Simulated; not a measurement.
Ideal-gas functions of `F[SiH2][S]` radical at 800 K and 1 bar, from a frequency run at PBE0-D4/def2-TZVP.

Molar mass 81.17 g/mol, point group Cs (symmetry number 1), electronic degeneracy 2, moments of inertia 22.881, 129.676, 146.379 u Å². Harmonic wavenumbers (cm⁻¹, unscaled): 235, 414, 518, 690, 863, 890, 915, 2233, 2242.

Use S(trans) = R[1.5 ln M + 2.5 ln T − 1.1517]; rotational temperatures θ = 24.2544 K / I; S(rot) = R[ln(√π/σ · √(T³/θAθBθC)) + 1.5]; for each mode x = 1.438777 ν̃/T, S = R[x/(eˣ − 1) − ln(1 − e⁻ˣ)] and H = RT x/(eˣ − 1); 1 cm⁻¹ = 0.0119627 kJ/mol; R = 8.31446 J/(mol·K).

**Question.** By hand: the entropy, in J/(mol·K).

**Answer.** Translation 184.2. Rotation: θ = 1.06, 0.187, 0.1657 K, giving 114.8. Vibration, mode by mode: 15.54, 10.96, 9.20, 7.03, 5.45, 5.24, 5.05, 0.76, 0.75, in all 60.0. Electronic 5.8. Sum 364.8 J/(mol·K).

**Question.** By hand: H − E and G − E in kJ/mol, counted from the electronic energy.

**Answer.** Zero-point energy ½ × 9000 × 0.0119627 = 53.8; thermal vibration 26.3; translation, rotation and pV give 4 RT = 26.6. H − E = 106.7 kJ/mol, and G − E = 106.7 − 800 × 364.8/1000 = -185.1 kJ/mol.

Vibration gives 16 % of the entropy.

Wall-clock times of runs on this molecule (5 atoms): PBE0-D4/def2-TZVP relaxation, 28 s; PBE0-D4/def2-TZVP vibrational analysis, 47 s. They ran on 2 threads (processor not recorded). The program was a development build.
